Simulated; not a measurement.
Program: an electronic-structure code. Geometries: PBE0-D4/def2-TZVP. ΔE: electronic, gas phase. CBS: MP2 limit from def2 TZ/QZ plus the TZ coupled-cluster correction, frozen cores. This one scheme is used for every species, atoms too. DFT in def2-TZVPP. Open shells (•) are unrestricted, without spin–orbit coupling. Spin–orbit coupling would lower the free atoms: a little for C.

Consider the atomization: `C1=CCNCC1` → 5 C• + 9 H• + N•.

Problem. What is ΔE at CCSD(T)/CBS? (Estimate.)

Solution. The calculation gave: +6207.4 kJ/mol.

Problem. What do these levels give: B97M-V, BHLYP-D4, CAM-B3LYP-D4, ωB97X-V, BHLYP, CCSD/def2-TZVPP? (Estimate.)

Solution. Computed: B97M-V 6220.3, BHLYP-D4 6055.1, CAM-B3LYP-D4 6253.7, ωB97X-V 6232.6, BHLYP 6019.5, CCSD/def2-TZVPP 5967.0 kJ/mol.

Largest T1 diagnostic among the species: 0.010.

Leaving LDA and LC-ωPBE aside and taking each functional with its dispersion term where it has one, the values, not all of them listed here, spread over 335.3 kJ/mol, from BHLYP-D4 to PBE-D4. LDA lies +790.7 kJ/mol from PBE without D4, its usual overbinding. The D4 term adds +52.1 kJ/mol with B3LYP and +27.3 kJ/mol with PBE0; it sums over pairs of atoms, weighted by their polarisabilities, and B3LYP, whose exchange is more repulsive, gets the larger term.

B3LYP here is the variant with VWN-RPA as its local correlation; programs differ in this.

For atomizations the MP2-based limit and the directly extrapolated one differ by several kJ/mol either way, and by 10 to 25 for some Ge, Se and Sn compounds, so smaller differences from it don't rank the levels.

Wall-clock times of runs on species here (15 atoms): CAM-B3LYP-D4/def2-TZVPP single point, 2.3 s; PBE0-D4/def2-TZVPP single point, 2.6 s; B97M-V/def2-TZVPP single point, 2.9 s; BHLYP-D4/def2-TZVPP single point, 3.7 s; CCSD(T)/def2-TZVPP single point, 5.5 s; PBE0-D4/def2-TZVP vibrational analysis, 99 s. They ran on one NVIDIA H100 GPU, with 2 threads of AMD EPYC 7R13. The hosts and some GPUs were shared with other jobs. The program was a development build.
